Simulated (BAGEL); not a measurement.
**Cl2 (chlorine) at NEVPT2(14,8)/aug-cc-pVTZ (density fitting with qzvpp-jkfit)**

What is the energy change on altering one bond length of Cl2 (chlorine) at NEVPT2(14,8)/aug-cc-pVTZ (density fitting with qzvpp-jkfit)? 

The results are computed with BAGEL 1.2.2.

4 further runs of the same task are left out: 1 that didn't finish, 3 set aside as unsound or not needed. Runs told in other sessions of the task aren't counted.

## 1. The system as given

Cl2: 2 atoms, total charge 0, spin state singlet. As SMILES, `ClCl`. The shape is that of a GFN2-xTB optimisation.

Bond lengths: Cl1–Cl2 2.016 Å.

## 2. A single-point energy at NEVPT2(14,8)/aug-cc-pVTZ (density fitting with qzvpp-jkfit)

calc.json reads:

```json
{ "bagel": [

{
  "title": "molecule",
  "basis": "aug-cc-pvtz.json",
  "df_basis": "qzvpp-jkfit",
  "angstrom": true,
  "geometry": [
    { "atom": "Cl", "xyz": [    0.859850,   -0.286310,    0.440860 ] },
    { "atom": "Cl", "xyz": [   -0.859850,    0.286310,   -0.440860 ] }
  ]
},
{ "title": "hf" },
{ "title": "nevpt2", "nstate": 1, "nact": 8, "nclosed": 10, "maxiter": 200, "natocc": true, "ncore": 10 },
{ "title": "print", "file": "orbitals.molden", "orbitals": true }

]}
```

The basis set aug-cc-pVTZ is read from a file made from the Basis Set Exchange's data (not shown).

Run with:

```bash
$ BAGEL_NUM_THREADS=1 BAGEL calc.json > calc.out
```

The log of the run:

```text
* using 1 threads per process

  ===============================================================
  ===============================================================

  *** Geometry ***

  { "atom" : "Cl", "xyz" : [      1.624881,     -0.541047,      0.833105 ] },
  { "atom" : "Cl", "xyz" : [     -1.624881,      0.541047,     -0.833105 ] },

  Number of auxiliary basis functions:      256

  Since a DF basis is specified, we compute 2- and 3-index integrals:
    o Being stored without compression. Storage requirement is 0.020 GB

  Number of basis functions:      100
  Number of electrons      :       34

    * METHOD: MOLECULE                             0.08

  *** RHF ***

  === Nuclear Repulsion ===
    75.8738341152

      * DIIS with orbital gradients will be used.

  === RHF iteration (aug-cc-pvtz.json) ===
      0       -918.98488178          0.00538283           0.02
      1       -918.99806296          0.00163988           0.02
      2       -918.99931483          0.00063772           0.02
      3       -918.99951308          0.00009425           0.02
      4       -918.99951762          0.00001815           0.02
      5       -918.99951787          0.00000348           0.02
      6       -918.99951788          0.00000041           0.02
      7       -918.99951788          0.00000009           0.02
      8       -918.99951788          0.00000001           0.02
      9       -918.99951788          0.00000000           0.02
    * SCF iteration converged.

    * Permanent dipole moment:
           (    0.000000,    -0.000000,     0.000000) a.u.

    * METHOD: HF                                   0.31

    * freezing 10 orbitals
  ---------------------------
      CASSCF calculation
  ---------------------------

    * nstate   :      1
    * nclosed  :     10
    * nact     :      8
    * nvirt    :     82
  === CASSCF iteration (aug-cc-pvtz.json) ===

    * Using the second-order algorithm

      0  0      -919.00712120     9.47e-04      0.02

      1  0      -919.02310919     7.56e-04      0.19

      2  0      -919.02431559     1.21e-04      0.20

      3  0      -919.02432539     2.12e-05      0.20

      4  0      -919.02432598     7.22e-06      0.16

      5  0      -919.02432606     2.62e-06      0.15

      6  0      -919.02432607     9.57e-07      0.15

      7  0      -919.02432607     3.49e-07      0.15

      8  0      -919.02432607     1.27e-07      0.15

      9  0      -919.02432607     4.64e-08      0.15

     10  0      -919.02432607     1.69e-08      0.14

     11  0      -919.02432607     6.18e-09      0.13

    * Second-order optimization converged. *

     guess   0:   closed 1111111.             open ........

  === FCI iteration ===

      0  0      -918.99899315     2.07e-02      0.00
      1  0      -919.02346228     3.61e-03      0.00
      2  0      -919.02429179     7.09e-04      0.00
      3  0      -919.02432592     5.77e-05      0.00
      4  0      -919.02432607     3.29e-06      0.00
      5  0      -919.02432607     7.46e-07      0.00
      6  0      -919.02432607     1.06e-07      0.00
      7  0 *    -919.02432607     1.05e-11      0.00

     * ci vector, state   0, <S^2> = -0.0000
       2222222.    -0.9868788556
       222222.2     0.1533820565

  === DF-NEVPT2 calculation ===

    * 3-index integral transformation done
    * assembly done

      NEVPT2 correlation energy:   -0.3236622585      0.06

          (+0)      0.0000000000
          (+0)'     0.0000000000
          (+1)      0.0000000000
          (+1)'     0.0000000000
          (+2)      0.0000000000
          (-1)      0.0000000000
          (-1)'    -0.0661038066
          (-2)     -0.2575584520

      NEVPT2 total energy:       -919.3479883288

    * METHOD: NEVPT2                               6.44

    * METHOD: PRINT                                0.02

  ===============================================================
```

Wall time 7.2 s (1 thread of Arm Neoverse V2, shared host); peak memory 0.47 GiB.

## 3. The distorted shape, same level

input.json reads:

```json
{ "bagel": [

{
  "title": "molecule",
  "basis": "aug-cc-pvtz.json",
  "df_basis": "qzvpp-jkfit",
  "angstrom": true,
  "geometry": [
    { "atom": "Cl", "xyz": [       1.117844,      -0.372216,       0.573138 ] },
    { "atom": "Cl", "xyz": [      -0.859850,       0.286310,      -0.440860 ] }
  ]
},

{ "title": "hf" },

{ "title": "casscf", "nstate": 1, "nact": 8, "nclosed": 10, "maxiter": 200, "natocc": true },

{ "title": "nevpt2", "nstate": 1, "nact": 8, "nclosed": 10, "maxiter": 200, "natocc": true, "ncore": 10 },

{ "title": "print", "file": "orbitals.molden", "orbitals": true }

]}
```

The basis set aug-cc-pVTZ is read from a file made from the Basis Set Exchange's data (not shown).

Run with:

```bash
$ BAGEL_NUM_THREADS=1 BAGEL input.json > input.out
```

The log of the run:

```text
* using 1 threads per process

  ===============================================================
  ===============================================================

  *** Geometry ***

  { "atom" : "Cl", "xyz" : [      2.112419,     -0.703386,      1.083074 ] },
  { "atom" : "Cl", "xyz" : [     -1.624881,      0.541047,     -0.833105 ] },

  Number of auxiliary basis functions:      256

  Since a DF basis is specified, we compute 2- and 3-index integrals:
    o Being stored without compression. Storage requirement is 0.020 GB

  Number of basis functions:      100
  Number of electrons      :       34

    * METHOD: MOLECULE                             0.08

  *** RHF ***

  === Nuclear Repulsion ===
    65.9759458270

      * DIIS with orbital gradients will be used.

  === RHF iteration (aug-cc-pvtz.json) ===
      0       -918.95583858          0.00469003           0.03
      1       -918.96762945          0.00133901           0.03
      2       -918.96867447          0.00053707           0.03
      3       -918.96881000          0.00008017           0.03
      4       -918.96881364          0.00001612           0.03
      5       -918.96881382          0.00000319           0.03
      6       -918.96881384          0.00000042           0.03
      7       -918.96881384          0.00000010           0.03
      8       -918.96881384          0.00000002           0.03
      9       -918.96881384          0.00000001           0.03
    * SCF iteration converged.

    * Permanent dipole moment:
           (    0.000000,    -0.000000,     0.000000) a.u.

    * METHOD: HF                                   0.34

  ---------------------------
      CASSCF calculation
  ---------------------------

    * nstate   :      1
    * nclosed  :     10
    * nact     :      8
    * nvirt    :     82
  === CASSCF iteration (aug-cc-pvtz.json) ===

    * Using the second-order algorithm

      0  0      -918.99781057     2.54e-03      0.02

      1  0      -919.01051615     3.58e-04      0.19

      2  0      -919.01056960     2.62e-05      0.19

      3  0      -919.01056993     2.81e-06      0.18

      4  0      -919.01056993     7.44e-07      0.15

      5  0      -919.01056993     2.12e-07      0.15

      6  0      -919.01056993     5.77e-08      0.14

      7  0      -919.01056993     1.54e-08      0.14

      8  0      -919.01056993     4.09e-09      0.13

    * Second-order optimization converged. *

     guess   0:   closed 1111111.             open ........

  === FCI iteration ===

      0  0      -918.96716795     2.22e-02      0.00
      1  0      -919.00841565     5.08e-03      0.00
      2  0      -919.01048198     1.02e-03      0.00
      3  0      -919.01056900     1.31e-04      0.00
      4  0      -919.01056991     2.01e-05      0.00
      5  0      -919.01056993     2.20e-06      0.00
      6  0      -919.01056993     5.86e-07      0.00
      7  0 *    -919.01056993     3.70e-11      0.00

     * ci vector, state   0, <S^2> = 0.0000
       2222222.    -0.9658042035
       222222.2     0.2539093406

    * METHOD: CASSCF                               1.36

    * freezing 10 orbitals

  === DF-NEVPT2 calculation ===

    * 3-index integral transformation done
    * assembly done

      NEVPT2 correlation energy:   -0.3166889835      0.07

          (+0)      0.0000000000
          (+0)'     0.0000000000
          (+1)      0.0000000000
          (+1)'     0.0000000000
          (+2)      0.0000000000
          (-1)      0.0000000000
          (-1)'    -0.0638520116
          (-2)     -0.2528369719

      NEVPT2 total energy:       -919.3272589173

    * METHOD: NEVPT2                               4.63

    * METHOD: PRINT                                0.02

  ===============================================================
```

Wall time 6.9 s (1 thread of Arm Neoverse V2, shared host); peak memory 0.47 GiB.

## 4. What came out

At NEVPT2(14,8)/aug-cc-pVTZ (density fitting with qzvpp-jkfit), 10 core orbitals frozen:

| quantity | value |
| --- | --- |
| first shape: total energy | -919.34799 Eh |
| distorted shape: total energy | -919.32726 Eh |
| energy change with the Cl1–Cl2 bond stretched from 2.016 to 2.318 Å | 0.564 eV |

**Reading.** With the Cl1–Cl2 bond stretched from 2.016 to 2.318 Å the energy rises by 0.56 eV (54.4 kJ/mol). The first shape isn't relaxed at this level, so the change isn't measured from a minimum.
